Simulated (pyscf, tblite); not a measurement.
# Routes from F–Ga [singlet] + hydrogen fluoride (HF)

Candidate steps break at most two bonds and form at most two. Each was searched with GFN2-xTB (tblite) first. Structures and frequencies: ωB97X-D3(BJ)/def2-SVP in PySCF. MP2 and CC: frozen core, UHF for open shells. ΔMP2 is the change of the MP2 total energy from the triple- to the quadruple-zeta basis. Energies: CCSD(T)/def2-TZVPP + ΔMP2(QZVPP), kcal/mol, from the separated reactants, singlet surface; ΔG‡ with ideal gas, 1 atm, RRHO with modes under 100 cm⁻¹ raised to 100, one conformer, R ln 2 for chiral ones without a mode under 150 cm⁻¹.

| products | type | ΔE‡ | ΔE | ΔG‡ 298 K | ΔG‡ 900 K | ν‡ (cm⁻¹) |
|---|---|---|---|---|---|---|
| F–Ga [singlet] + HF | four-centre exchange | -3.0 | 0.0 | – | – | 342i |
| F–GaH–F | insertion | 39.5 | -15.9 | 45.1 | 62.1 | 1368i |

A dash marks a saddle under its separated products, whose escape then sets the rate. Row 1: On the reactant side the descent ends in a bound adduct, 10.1 kcal/mol under the separated species and 4.5 kcal/mol under the saddle at ωB97X-D3(BJ)/def2-TZVP. On the product side the descent ends in a bound adduct, 10.1 kcal/mol under the separated species and 4.5 kcal/mol under the saddle at ωB97X-D3(BJ)/def2-TZVP. 

Candidates for which no direct saddle was found, with how the search ended (this doesn't prove that none exists):
- GaH + F–F: products over 85 kcal/mol up at GFN2-xTB; not searched further

Plain bond fissions and candidates not yet searched are not listed, and one of them may be faster. Each barrier is that of the saddle found; lower ones may exist. The CCSD(T) − MP2 part came from the unnamed code, without density fitting, on the same reference. The frozen core leaves the outer d or s,p core shells of the metals and heavy elements correlated in the MP2 and CC values, and def2-TZVPP describes them poorly, which can shift differences by a few kcal/mol. Elements up to Kr have no core potential and no relativistic terms here.
